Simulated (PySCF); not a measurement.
**One shape, several levels: C5H12 (neopentane)**

Wanted: a comparison of 6 runs (HF/STO-3G, HF/pcseg-1, wB97X/STO-3G, B3LYP/6-31G*, PBE/6-311G**) of C5H12 (neopentane). The job is set up through a Python script.

The results are computed with PySCF 2.14.0.

### Step 1. The structure to begin with

C5H12: 17 atoms, total charge 0, spin state singlet. SMILES: `CC(C)(C)C`. The coordinates come from a PBE0-D4/def2-TZVP relaxation.

Bond lengths: C1–C2 1.526 Å, C2–C3 1.526 Å, C2–C4 1.526 Å, C2–C5 1.526 Å, C1–H6 1.094 Å, C1–H7 1.094 Å, C1–H8 1.094 Å, C3–H9 1.094 Å, C3–H10 1.094 Å, C3–H11 1.094 Å, C4–H12 1.094 Å, C4–H13 1.094 Å, C4–H14 1.094 Å, C5–H15 1.094 Å, C5–H16 1.094 Å, C5–H17 1.094 Å. Some angles: C1–C2–C3 109.5°, C1–C2–C4 109.5°, C1–C2–C5 109.5°, C3–C2–C4 109.5°, C3–C2–C5 109.5°, C4–C2–C5 109.5°, C2–C1–H6 111.1°, C2–C1–H7 111.0°, C2–C1–H8 111.0°, C2–C3–H9 111.0°.

### Step 2. Energy and gradient at HF/STO-3G (run 1)

calc.py reads:

```python
import pyscf.grad
from pyscf import gto, scf

mol = gto.Mole()
mol.atom = '''
C     -0.374850     0.301000    -1.448340
C      0.000010     0.000010     0.000010
C      1.416690     0.497480     0.272700
C     -0.065370    -1.505630     0.240090
C     -0.976470     0.707160     0.935560
H     -0.335080     1.375390    -1.649300
H      0.309310    -0.195420    -2.142440
H     -1.388230    -0.044570    -1.671780
H      1.712660     0.293430     1.305680
H      1.492470     1.576250     0.109120
H      2.138940     0.006940    -0.386100
H      0.198330    -1.750550     1.272920
H      0.626640    -2.038770    -0.418060
H     -1.071600    -1.890270     0.050780
H     -0.730840     0.508630     1.982710
H     -2.001950     0.368790     0.761790
H     -0.950670     1.790140     0.784670
'''
mol.basis = 'sto-3g'
mol.max_memory = 1860
mol.spin = 0
mol.verbose = 4
mol.build()

hf = scf.RHF(mol)
hf.conv_tol = 1e-10
hf.kernel()
if not hf.converged:
    hf = hf.newton().run(hf.mo_coeff, hf.mo_occ)

e_final = hf.e_tot
print(f'total energy: {e_final:.8f} hartree')
grad = hf.Gradients().kernel()
hf.analyze()
```

Launch:

```bash
$ OMP_NUM_THREADS=1 python calc.py
```

The program printed:

```text
PySCF version 2.14.0

[... 79 lines left out ...]
Total Energy =                        -194.044399513444745
[... 7 lines left out ...]
MO #1   energy= -11.0547231870272  occ= 2
[... 5 lines left out ...]
MO #7   energy= -0.891243810968173 occ= 2
[... 5 lines left out ...]
MO #13  energy= -0.580661083691174 occ= 2
[... 5 lines left out ...]
MO #19  energy= -0.412629524427071 occ= 2
[... 5 lines left out ...]
MO #25  energy= 0.684370916219441  occ= 0
[... 5 lines left out ...]
MO #31  energy= 0.755022545576154  occ= 0
[... 5 lines left out ...]
MO #37  energy= 0.818048556119249  occ= 0
[... 57 lines left out ...]
Dipole moment(X, Y, Z, Debye):  0.00001,  0.00001,  0.00001
```

It took 2.6 s on 1 thread of Arm Neoverse V2, shared host; peak memory 0.12 GiB.

### Step 3. Energy and gradient at HF/pcseg-1 (run 2)

calc.py reads:

```python
# CC(C)(C)C
from pyscf import gto

mol = gto.M(
    atom='''
C     -0.374850     0.301000    -1.448340
C      0.000010     0.000010     0.000010
C      1.416690     0.497480     0.272700
C     -0.065370    -1.505630     0.240090
C     -0.976470     0.707160     0.935560
H     -0.335080     1.375390    -1.649300
H      0.309310    -0.195420    -2.142440
H     -1.388230    -0.044570    -1.671780
H      1.712660     0.293430     1.305680
H      1.492470     1.576250     0.109120
H      2.138940     0.006940    -0.386100
H      0.198330    -1.750550     1.272920
H      0.626640    -2.038770    -0.418060
H     -1.071600    -1.890270     0.050780
H     -0.730840     0.508630     1.982710
H     -2.001950     0.368790     0.761790
H     -0.950670     1.790140     0.784670
''',
    charge=0,
    verbose=4,
    max_memory=1860,
    basis='pcseg-1',
    spin=0,
)

mf = mol.RHF()
mf.conv_tol = 1e-10
mf.kernel()
if not mf.converged:
    mf = mf.newton().run(mf.mo_coeff, mf.mo_occ)

e_final = mf.e_tot
print('E(%s) = %.9f' % ('HF', e_final))
grad = mf.nuc_grad_method().kernel()
mf.analyze()
```

Launch:

```bash
$ OMP_NUM_THREADS=1 python calc.py
```

The program printed:

```text
PySCF version 2.14.0

[... 92 lines left out ...]
MO #2   energy= -11.2014629600315  occ= 2
[... 15 lines left out ...]
MO #18  energy= -0.510652127508754 occ= 2
[... 15 lines left out ...]
MO #34  energy= 0.311969745150315  occ= 0
[... 15 lines left out ...]
MO #50  energy= 0.897082027198374  occ= 0
[... 15 lines left out ...]
MO #66  energy= 1.4997404776891    occ= 0
[... 15 lines left out ...]
MO #82  energy= 2.05567607605639   occ= 0
[... 15 lines left out ...]
MO #98  energy= 2.4514031026402    occ= 0
[... 15 lines left out ...]
MO #114 energy= 3.1485434655541    occ= 0
[... 15 lines left out ...]
MO #130 energy= 3.73910800586031   occ= 0
[... 150 lines left out ...]
Dipole moment(X, Y, Z, Debye):  0.00002,  0.00002,  0.00002
```

Run time: 22 s. Hardware: 1 thread of Arm Neoverse V2, shared host; peak memory 0.39 GiB.

Runs 3 to 5 aren't shown in full; the table further down has their settings and results.

### Step 4. Energy and forces at PBE/6-311G(d,p) (run 6)

calc.py reads:

```python
# CC(C)(C)C
import pyscf.grad
from pyscf import gto, dft

mol = gto.M(
    atom='''
C       -0.374850       0.301000      -1.448340
C        0.000010       0.000010       0.000010
C        1.416690       0.497480       0.272700
C       -0.065370      -1.505630       0.240090
C       -0.976470       0.707160       0.935560
H       -0.335080       1.375390      -1.649300
H        0.309310      -0.195420      -2.142440
H       -1.388230      -0.044570      -1.671780
H        1.712660       0.293430       1.305680
H        1.492470       1.576250       0.109120
H        2.138940       0.006940      -0.386100
H        0.198330      -1.750550       1.272920
H        0.626640      -2.038770      -0.418060
H       -1.071600      -1.890270       0.050780
H       -0.730840       0.508630       1.982710
H       -2.001950       0.368790       0.761790
H       -0.950670       1.790140       0.784670
''',
    verbose=3,
    spin=0,
    max_memory=1860,
    basis='6-311g**',
)

mf = dft.RKS(mol)
mf.xc = 'pbe'
mf.conv_tol = 1e-10
mf.grids.level = 5
mf.kernel()
if not mf.converged:
    mf = mf.newton().run(mf.mo_coeff, mf.mo_occ)

energy = mf.e_tot
print(f'total energy: {energy:.8f} hartree')
grad = mf.Gradients().kernel()
dip = mf.dip_moment()
pop, q = mf.mulliken_pop()
```

Launch:

```bash
$ OMP_NUM_THREADS=1 python calc.py
```

The program printed:

```text
converged SCF energy = -197.524892657054
total energy: -197.52489266 hartree
[... 8 lines left out ...]
Dipole moment(X, Y, Z, Debye):  0.00001,  0.00001,  0.00002
[... 180 lines left out ...]
charge of   16H =      0.11543
```

It took 1.9 min on 1 thread of Arm Neoverse V2, shared host; peak memory 2.1 GiB.

### Step 5. All runs side by side

```
run                               level  integration grid  Cartesian functions  energy (Eh)  dipole moment (D)  HOMO energy (eV)  LUMO energy (eV)  wall time
  1                           HF/STO-3G                 –                   no  -194.044400               0.00            -11.23             16.32      2.6 s
  2                          HF/pcseg-1                 –                   no  -196.283080               0.00            -12.39              4.15       22 s
  3                        wB97X/STO-3G                 5                   no  -195.416366               0.00            -10.26             12.98       21 s
  4  B3LYP/6-31G* (spherical functions)                 5                   no  -197.768953               0.00             -8.59              2.07       51 s
  5  B3LYP/6-31G* (Cartesian functions)                 5                  yes  -197.772401               0.00             -8.59              2.07       53 s
  6                        PBE/6-311G**                 5                   no  -197.524893               0.00             -7.63              0.43    1.9 min
```

### Step 6. Summary of results

```
                       quantity          value
            run 6: total energy  -197.52489 Eh
           run 6: dipole moment         0.00 D
             run 6: HOMO energy       -7.63 eV
             run 6: LUMO energy        0.43 eV
           run 6: HOMO–LUMO gap        8.06 eV
run 6: largest force on an atom     0.287 eV/Å
```

**Reading.** The HOMO–LUMO gap runs from 8.06 eV (PBE/6-311G**) to 27.55 eV (HF/STO-3G). The two ends differ in method and basis. Totals of different functionals can't be ranked against each other. In runs 1, 3 the basis is minimal, so the values are rough. All runs together took 4.4 min, the longest 1.9 min.
